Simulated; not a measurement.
A run for the program: R-wB97X-V/def2-TZVPPD on C2H3N (SMILES CC#N). Files ending in .json are basis or fitting sets from the Basis Set Exchange.

Input:
```yaml
crystal:
  periodic: [false, false, false]
  atoms:
    - {symbol: C, position_ang: [0.26675822, -0.84860920, 4.40908252]}
    - {symbol: C, position_ang: [0.26171059, -0.38812259, 3.03153117]}
    - {symbol: N, position_ang: [0.25803123, -0.02411345, 1.94358457]}
    - {symbol: H, position_ang: [-0.42718583, -1.68109459, 4.52621764]}
    - {symbol: H, position_ang: [1.26733008, -1.17983737, 4.68745030]}
    - {symbol: H, position_ang: [-0.03593447, -0.03916888, 5.07353538]}
basis:
  gaussian:
    orbitals: def2-TZVPPD.json
hamiltonian:
  xc: {name: wB97X-V}
scf: {lower_state_search: off}
```

The log:

```
WARN dft: RAYON_NUM_THREADS=1 ignored (pool sized by the plan → 1); use --threads N
Functional definition: wB97X-V
these checks for a lower state are left out or cut short: stability, starts, cluster_reference, orbital_swaps, neighbouring_geometries, increment
integrals: 0.06 GiB planned
704 factors; their error is unknown
integrals: 0.09 GiB planned
211 factors; integrals over basis functions are off by at most 1.8e-5 eV
mean field: 0.70 GiB planned
mean field evaluation 1: about -3609.2488 eV, gradient 4.1e1 eV
mean field evaluation 2: about -3609.0494 eV, gradient 4.4e1 eV
mean field evaluation 4: about -3612.6664 eV, gradient 1.6e0 eV
mean field evaluation 8: about -3612.6773 eV, gradient 9.1e-2 eV
mean field evaluation 16: about -3612.6691 eV, gradient 6.2e-6 eV
mean field -3612.66913678 eV, -132.7631420217 hartree, gradient 6.3e-6 eV, S^2 0.000000; 0 other end points of the search recorded, 0 dependent functions left out
reference -3612.66913514 eV, -132.7631419612 hartree; 11, 11 occupied and 151, 151 virtual orbitals, 704 factors
Total energy: -3612.66913514 eV, -132.7631419612 hartree
Checks for a lower state left out: stability, starts, cluster_reference, orbital_swaps, neighbouring_geometries, increment
```

The calculation finished and met its thresholds.

Cost: very roughly 4 core-seconds.
